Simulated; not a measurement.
Input file:

```yaml
crystal:
  periodic: [false, false, false]
  atoms:
    - {symbol: Ge, position_ang: [0.000000, -0.023273, 0.004309]}
    - {symbol: H, position_ang: [0.000000, 0.930672, -1.649254]}
    - {symbol: H, position_ang: [0.000000, 0.746546, 1.338710]}
basis:
  gaussian: {orbitals: cc-pVDZ}
magnetization: {spin_polarized: false, initial_magnetization: 2}
correlation: {method: fic_mrcisd_q, electrons: outside_noble_gas, active_space: {window: {electrons: 6, orbitals: 6}, shells: [{species: Ge, l: s, shell: 4}, {species: Ge, l: p, shell: 4}, {species: H, l: s, shell: 1}]}}
```

```sh
$ dft run in.yaml --threads 1 --pin off --events-out ev --progress --plain --max-ram 2393MiB
```

Question: Roughly how long does this take on 1 thread of Arm Neoverse V1, shared host, and how much host memory?

Answer: 1.3 s wall and 0.1 GiB.

```
703 factors; integrals over basis functions are off by at most 2.0e-7 eV
mean field evaluation 1: about -56501.1043 eV, gradient 6.6e0 eV
mean field evaluation 2: about -56501.1143 eV, gradient 6.6e0 eV
mean field evaluation 4: about -56501.6473 eV, gradient 9.3e-1 eV
mean field evaluation 8: about -56501.6644 eV, gradient 9.4e-3 eV
mean field -56501.66443011 eV, -2076.3978696029 hartree, gradient 1.5e-6 eV, S^2 2.000000; 0 other end points of the search recorded, 0 dependent functions left out
reference -56501.66443011 eV, -2076.3978696029 hartree; 18, 16 occupied and 19, 21 virtual orbitals, 703 factors
state -56502.77785395 eV, -2076.4387871744 hartree
contracted CI cycle   1: correlation 0.00000000 eV, 0.0000000000 hartree, residual 8.68e0 eV
contracted CI cycle   2: correlation -1.49581908 eV, -0.0549703373 hartree, residual 1.71e0 eV
contracted CI cycle   3: correlation -1.55378842 eV, -0.0571006711 hartree, residual 3.69e-1 eV
contracted CI cycle   4: correlation -1.55624167 eV, -0.0571908265 hartree, residual 9.33e-2 eV
contracted CI cycle   5: correlation -1.55639953 eV, -0.0571966278 hartree, residual 2.13e-2 eV
contracted CI cycle   6: correlation -1.55640857 eV, -0.0571969600 hartree, residual 5.12e-3 eV
contracted CI cycle   7: correlation -1.55640905 eV, -0.0571969775 hartree, residual 1.17e-3 eV
state -56502.77785395 eV, -2076.4387871744 hartree; corrected -56504.39341389 eV, -2076.4981579072 hartree
Total energy: -56504.39341389 eV, -2076.4981579072 hartree
Checks for a lower state left out: starts, orbital_swaps
```

For the same geometry and basis full CI lies 5.0 meV lower.
